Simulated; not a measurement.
Born–Oppenheimer molecular dynamics of F2H2Si (5 atoms, charge 0, multiplicity 1). It starts at the highest image of a converged band, a first-order saddle point between two minima.

Theory: RKS PBE0-D4/def2-SVP.

```yaml
ensemble: NVE (velocity Verlet)
time_step: 0.5 fs
steps_asked: 200
starting_velocities_drawn_for: 100 K
seed: 10645
```

First frame:

```xyz
5
Properties=species:S:1:pos:R:3
Si -0.306 0.032 0.316
H 0.984 -0.057 1.365
F 1.631 0.020 0.411
H -0.526 1.171 -0.647
F -0.601 -1.272 -0.609
```

(1) What does the run give?

(2) What happens to the structure?

(3) How do temperature and energy run in time?

Answers

(1) All steps were run.

```json
{"steps done": "200", "time covered": "100 fs", "mean temperature over the second half": "4260 K", "spread of the potential energy over the second half": "129.3 meV per atom", "mean potential energy of the second half above the start": "-322.9 meV per atom"}
```

The conserved energy stayed within 1.7 meV per atom of its start (net change -0.24 meV per atom), so the integration is sound. The kinetic energy rose, since the run started high on the potential surface and went downhill. A run of 0.1 ps of so small a system gives no equilibrium averages. The orbitals stay closed-shell, which can raise the energy where a bond breaks towards radicals; this wasn't checked here.

(2) Between its relaxed ends the band would form H2–F3 and break Si1–H2, Si1–F3. These pairs go: H2–F3 1.15 → 2.62 Å, Si1–H2 1.66 → 1.37 Å, Si1–F3 1.94 → 1.69 Å. In the last frame they stand as before the step (other bonds may differ from the relaxed reactants and products). These pairs come and go: their bonding changes 6 times, last at 64 of 100 fs, so the outcome isn't settled. It ends as one piece, F2H2Si. Pairs count as bonded within 1.25 times the sum of covalent radii (0.12 Å more for H–H). The details hang on the random start.

(3) 
```json
{"time (fs)": "0.0", "T (K)": "100", "potential energy less start (eV)": "0.000", "conserved less start (meV/atom)": "0.00"}
{"time (fs)": "3.0", "T (K)": "70", "potential energy less start (eV)": "0.012", "conserved less start (meV/atom)": "0.03"}
{"time (fs)": "6.0", "T (K)": "117", "potential energy less start (eV)": "-0.007", "conserved less start (meV/atom)": "0.03"}
{"time (fs)": "9.0", "T (K)": "316", "potential energy less start (eV)": "-0.083", "conserved less start (meV/atom)": "0.09"}
{"time (fs)": "12.0", "T (K)": "1196", "potential energy less start (eV)": "-0.424", "conserved less start (meV/atom)": "0.26"}
{"time (fs)": "15.0", "T (K)": "3852", "potential energy less start (eV)": "-1.455", "conserved less start (meV/atom)": "0.08"}
{"time (fs)": "18.0", "T (K)": "7274", "potential energy less start (eV)": "-2.786", "conserved less start (meV/atom)": "-0.72"}
{"time (fs)": "21.0", "T (K)": "7875", "potential energy less start (eV)": "-3.018", "conserved less start (meV/atom)": "-0.66"}
{"time (fs)": "24.0", "T (K)": "5885", "potential energy less start (eV)": "-2.245", "conserved less start (meV/atom)": "-0.29"}
{"time (fs)": "27.0", "T (K)": "3630", "potential energy less start (eV)": "-1.369", "conserved less start (meV/atom)": "-0.03"}
{"time (fs)": "30.0", "T (K)": "2964", "potential energy less start (eV)": "-1.111", "conserved less start (meV/atom)": "0.01"}
{"time (fs)": "33.0", "T (K)": "3598", "potential energy less start (eV)": "-1.362", "conserved less start (meV/atom)": "-1.08"}
{"time (fs)": "36.0", "T (K)": "3273", "potential energy less start (eV)": "-1.229", "conserved less start (meV/atom)": "0.30"}
{"time (fs)": "39.0", "T (K)": "5163", "potential energy less start (eV)": "-1.968", "conserved less start (meV/atom)": "-0.94"}
{"time (fs)": "42.0", "T (K)": "3883", "potential energy less start (eV)": "-1.467", "conserved less start (meV/atom)": "-0.07"}
{"time (fs)": "45.0", "T (K)": "3440", "potential energy less start (eV)": "-1.296", "conserved less start (meV/atom)": "-0.05"}
{"time (fs)": "48.0", "T (K)": "5145", "potential energy less start (eV)": "-1.957", "conserved less start (meV/atom)": "-0.13"}
{"time (fs)": "51.0", "T (K)": "7174", "potential energy less start (eV)": "-2.751", "conserved less start (meV/atom)": "-1.61"}
{"time (fs)": "54.0", "T (K)": "4505", "potential energy less start (eV)": "-1.705", "conserved less start (meV/atom)": "0.68"}
{"time (fs)": "57.0", "T (K)": "4713", "potential energy less start (eV)": "-1.792", "conserved less start (meV/atom)": "-0.55"}
{"time (fs)": "60.0", "T (K)": "3854", "potential energy less start (eV)": "-1.457", "conserved less start (meV/atom)": "-0.21"}
{"time (fs)": "63.0", "T (K)": "3242", "potential energy less start (eV)": "-1.218", "conserved less start (meV/atom)": "0.04"}
{"time (fs)": "66.0", "T (K)": "3672", "potential energy less start (eV)": "-1.388", "conserved less start (meV/atom)": "-0.52"}
{"time (fs)": "69.0", "T (K)": "2736", "potential energy less start (eV)": "-1.023", "conserved less start (meV/atom)": "-0.16"}
{"time (fs)": "72.0", "T (K)": "2684", "potential energy less start (eV)": "-1.002", "conserved less start (meV/atom)": "0.07"}
{"time (fs)": "75.0", "T (K)": "5063", "potential energy less start (eV)": "-1.926", "conserved less start (meV/atom)": "-0.29"}
{"time (fs)": "78.0", "T (K)": "7135", "potential energy less start (eV)": "-2.731", "conserved less start (meV/atom)": "-0.51"}
{"time (fs)": "81.0", "T (K)": "7329", "potential energy less start (eV)": "-2.807", "conserved less start (meV/atom)": "-0.70"}
{"time (fs)": "84.0", "T (K)": "4876", "potential energy less start (eV)": "-1.853", "conserved less start (meV/atom)": "-0.21"}
{"time (fs)": "87.0", "T (K)": "2928", "potential energy less start (eV)": "-1.097", "conserved less start (meV/atom)": "-0.05"}
{"time (fs)": "90.0", "T (K)": "2451", "potential energy less start (eV)": "-0.913", "conserved less start (meV/atom)": "-0.37"}
{"time (fs)": "93.0", "T (K)": "1460", "potential energy less start (eV)": "-0.525", "conserved less start (meV/atom)": "0.38"}
{"time (fs)": "96.0", "T (K)": "3634", "potential energy less start (eV)": "-1.373", "conserved less start (meV/atom)": "-0.54"}
{"time (fs)": "99.0", "T (K)": "5336", "potential energy less start (eV)": "-2.033", "conserved less start (meV/atom)": "-0.42"}
```

Run time: 3.4 min on 1 thread of Arm Neoverse V2 (shared host), peak memory 0.099 GiB.
